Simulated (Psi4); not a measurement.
# B3LYP/6-31G(d) (Cartesian functions) run of C2H6O2 (ethylene glycol)

What is the vertical singlet–triplet gap of C2H6O2 (ethylene glycol) at B3LYP/6-31G* (Cartesian functions)? 

The results are computed with Psi4 1.11.

### 1 The system as given

The species is C2H6O2 (10 atoms), meant as a singlet with charge 0. SMILES: `OCCO`. The coordinates come from a PBE0-D4/def2-TZVP relaxation. This is one conformer, not always the lowest.

Bond lengths: O1–C2 1.405 Å, C2–C3 1.511 Å, C3–O4 1.418 Å, O1–H5 0.964 Å, C2–H6 1.103 Å, C2–H7 1.094 Å, C3–H8 1.098 Å, C3–H9 1.092 Å, O4–H10 0.961 Å. Some angles: O1–C2–C3 111.3°, C2–C3–O4 110.8°, O1–C2–H6 110.9°, O1–C2–H7 107.6°, C3–C2–H6 109.4°, C3–C2–H7 110.1°, C2–O1–H5 106.3°, C2–C3–H8 110.6°, C2–C3–H9 109.7°, O4–C3–H8 111.6°.

### 2 A single-point energy at B3LYP/6-31G(d) (Cartesian functions)

File run.py:

```python
import psi4

psi4.set_memory(2200000000)
psi4.set_num_threads(1)
psi4.set_output_file('run.log', False)

molecule = psi4.geometry("""
0 1
O
C 1 1.404912
C 2 1.511299 1 111.30741
O 3 1.418145 2 110.79803 1 -56.66017
H 1 0.964004 2 106.30485 3 41.90361
H 2 1.102999 1 110.94553 5 -80.17164
H 2 1.093663 6 107.35836 1 117.33749
H 3 1.0976 4 111.60828 5 155.15948
H 3 1.092331 8 108.25637 4 -115.90445
H 4 0.961228 3 108.41045 9 169.09999
symmetry c1
""")

options = {'basis': '6-31G*', 'puream': False, 'e_convergence': 1e-09, 'd_convergence': 1e-08, 'scf_type': 'pk', 'dft_radial_points': 99, 'dft_spherical_points': 590}
psi4.set_options(options)

e, wfn = psi4.energy("b3lyp", return_wfn=True)
print(f'total energy {e:.8f} hartree = {e * 27.211386:.5f} eV')
```

Run with:

```
$ python run.py
```

run.log:

```text
[...]
  Running in c1 symmetry.
[...]
  Nuclear repulsion =  133.970447433193698
[...]
  Multiplicity = 1
[...]
  Nalpha       = 17
  Nbeta        = 17
[...]
    Number of basis functions: 72
[...]
   @RKS iter   1:  -229.97400150446973   -2.54279e-01   1.09396e-02 DIIS/ADIIS
[...]
   @RKS iter  11:  -230.24068774550392   -3.69482e-13   8.08871e-09 DIIS
[...]
    Orbital Energies [Eh]
    ---------------------
    Doubly Occupied:
       1A    -19.158589     2A    -19.134903     3A    -10.234450
       4A    -10.228181     5A     -1.040034     6A     -1.009258
       7A     -0.739048     8A     -0.629930     9A     -0.522889
      10A     -0.497756    11A     -0.464319    12A     -0.439551
      13A     -0.400338    14A     -0.343374    15A     -0.333358
      16A     -0.290759    17A     -0.258761
[...]
  @RKS Final Energy:  -230.24068774550392
   => Energetics <=
    Nuclear Repulsion Energy =            133.9704474331936979
    One-Electron Energy =                -579.3568517835469720
    Two-Electron Energy =                 239.6706543109739584
    DFT Exchange-Correlation Energy =     -24.5249377061246179
    Empirical Dispersion Energy =           0.0000000000000000
    VV10 Nonlocal Energy =                  0.0000000000000000
    Total Energy =                       -230.2406877455039194
[...]
 Multipole Moments:
 ------------------------------------------------------------------------------------
     Multipole            Electronic (a.u.)      Nuclear  (a.u.)        Total (a.u.)
 ------------------------------------------------------------------------------------
 L = 1.  Multiply by 2.5417464519 to convert [e a0] to [Debye]
 Dipole X            :         -0.6904750            0.2541866           -0.4362883
 Dipole Y            :         -0.6308541            0.6138751           -0.0169791
 Dipole Z            :         -1.7169217            2.5193102            0.8023885
 Magnitude           :                                                    0.9134895
[...]
```

The script printed:

```text
total energy -230.24068775 hartree = -6265.16823 eV
```

Wall time 19 s (1 thread of Intel Xeon Platinum 8259CL at 2.50GHz (Skylake/Cascade Lake), shared host); peak memory 1.3 GiB.

### 3 The triplet: energy and forces at UB3LYP/6-31G(d) (Cartesian functions)

File c2h6o2.json:

```json
{
 "schema_name": "qcschema_input",
 "schema_version": 1,
 "molecule": {
  "schema_name": "qcschema_molecule",
  "schema_version": 2,
  "symbols": ["O", "C", "C", "O", "H", "H", "H", "H", "H", "H"],
  "geometry": [3.01362184, 0.90241981, -0.6775613, 0.88308792, 1.07238178, 0.89737424, -0.88233202, -1.13653798, 0.49692238, -1.62709199, -1.30591414, -2.07183903, 2.40407178, 0.35751729, -2.30548477, -0.14898601, 2.85256048, 0.56516039, 1.55144625, 1.10282527, 2.85280615, -2.52174503, -0.99824783, 1.75999643, 0.10467193, -2.90193903, 0.9093929, -2.77674467, 0.05491544, -2.42674849],
  "molecular_charge": 0,
  "molecular_multiplicity": 3,
  "fix_symmetry": "c1",
  "fix_com": true,
  "fix_orientation": true
 },
 "driver": "gradient",
 "model": {
  "method": "b3lyp",
  "basis": "6-31G*"
 },
 "keywords": {
  "reference": "uks",
  "puream": false,
  "e_convergence": 1e-09,
  "d_convergence": 1e-08,
  "scf_type": "pk",
  "dft_radial_points": 99,
  "dft_spherical_points": 590,
  "maxiter": 100,
  "scf_properties": ["LOWDIN_CHARGES", "QUADRUPOLE", "MULLIKEN_CHARGES"]
 }
}
```

Run with:

```
$ psi4 --qcschema c2h6o2.json -n 1 --memory 2200MB
```

stdout, shortened:

```text
[...]
  Running in c1 symmetry.
[...]
  Nuclear repulsion =  133.970475395164755
[...]
  Multiplicity = 3
[...]
  Nalpha       = 18
  Nbeta        = 16
[...]
    Number of basis functions: 72
[...]
   @UKS iter   1:  -229.69672866251358    2.29954e-02   1.00727e-02 DIIS/ADIIS
[...]
   @UKS iter  18:  -229.96979141510852   -9.43601e-12   9.71234e-09 DIIS
[...]
   @S^2 Observed:                2.004528483E+00
[...]
  @UKS Final Energy:  -229.96979141510852
   => Energetics <=
    Nuclear Repulsion Energy =            133.9704753951647547
    One-Electron Energy =                -577.6275382120700215
    Two-Electron Energy =                 238.1137959735273171
    DFT Exchange-Correlation Energy =     -24.4265245717305319
    Empirical Dispersion Energy =           0.0000000000000000
    VV10 Nonlocal Energy =                  0.0000000000000000
    Total Energy =                       -229.9697914151085172
  UHF NO Occupations:
  HONO-2 :   16  A 1.9985778
  HONO-1 :   17  A 1.0000000
[...]
 Multipole Moments:
[...]
  -Total Gradient:
     Atom            X                  Y                   Z
    ------   -----------------  -----------------  -----------------
       1       -0.014929784373    -0.007088100894    -0.036619135392
       2       -0.016937449705    -0.030925739970    -0.008430207035
       3       -0.001163014557     0.039449389629    -0.000086184116
       4       -0.057851016617     0.079967867563    -0.017061269266
       5        0.010919780634     0.003510079929     0.034129120035
       6        0.005079899241     0.007964240518     0.004340534556
       7       -0.008702865299     0.002496643441    -0.002841840781
       8        0.013448897081    -0.013839837905     0.005527829540
       9       -0.002305526964    -0.002628519556    -0.000631482499
      10        0.072440878576    -0.078911783023     0.021672316968
[...]
```

Run time: 54 s. Hardware: 1 thread of Intel Xeon Platinum 8259CL at 2.50GHz (Skylake/Cascade Lake), shared host; peak memory 1.3 GiB.

### 4 Summary of results

At B3LYP/6-31G* (Cartesian functions):

| quantity | value |
| --- | --- |
| singlet: total energy | -230.24069 Eh |
| singlet: dipole moment | 2.32 D |
| singlet: HOMO energy | -7.04 eV |
| singlet: LUMO energy | 1.64 eV |
| singlet: HOMO–LUMO gap | 8.69 eV |
| triplet: total energy | -229.96979 Eh |
| triplet: dipole moment | 2.10 D |
| triplet: HOMO energy (highest over α and β) | -0.33 eV |
| triplet: ⟨S²⟩ | 2.005 |
| triplet: largest force on an atom | 5.620 eV/Å |
| vertical energy of the triplet above the singlet | 7.371 eV |

At this shape the triplet lies 7.37 eV (170 kcal/mol) above the singlet.
